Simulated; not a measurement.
A made-up structure of C$_{3}$H$_{4}$N (charge -1), closed shell:

```tsv
atom	x (Å)	y (Å)	z (Å)
C1	-0.0636	1.3030	-0.3022
C2	-0.1300	0.1196	0.5793
C3	0.1450	-1.1045	0.5044
N4	0.4850	-2.3429	0.5741
H5	0.3656	1.1071	-1.3043
H6	0.5381	2.1133	0.1371
H7	0.2917	-1.8059	-0.2767
H8	-0.2849	-2.9448	0.2850
```

It is relaxed with PBE-D4/def2-SVPD and then PBE0-D4/def2-TZVPD. Atoms count as bonded within 1.22 times the sum of their covalent radii (H–H: 0.88 Å). The end point is not checked to be a true minimum.

(1) Does its bonding change? (Judge from chemistry; the calculation decides.)

## Answers

(1) The calculation gives: Yes. Formed: none; broken: C3–H7.

Where it ends: The first stage lowers the energy by 4.83 eV in 15 steps. It ends as C₃H₄N ([CH2][C][C][NH2]), total charge -1:
| atom | x (Å) | y (Å) | z (Å) |
| --- | --- | --- | --- |
| C1 | 0.2401 | 1.3214 | -0.3077 |
| C2 | -0.0652 | 0.0889 | 0.1213 |
| C3 | -0.4503 | -1.0471 | 0.5717 |
| N4 | 0.2761 | -2.2540 | 0.5168 |
| H5 | -0.0639 | 1.6891 | -1.2899 |
| H6 | 0.7818 | 2.0382 | 0.3131 |
| H7 | 0.9454 | -2.3236 | -0.2507 |
| H8 | -0.3170 | -3.0679 | 0.5221 |

Labels in which every atom is bracketed show which atoms are joined, not bond orders.

For scale, one of the runs: PBE0-D4/def2-TZVPD relaxation, 184 basis functions, launched by `dft run in.yaml --threads 2 --pin off --events-out ev --progress --plain --max-ram 4352MiB`. Hardware: 2 CPU threads of an Arm Neoverse V1, shared host. Wall time about 46 s.
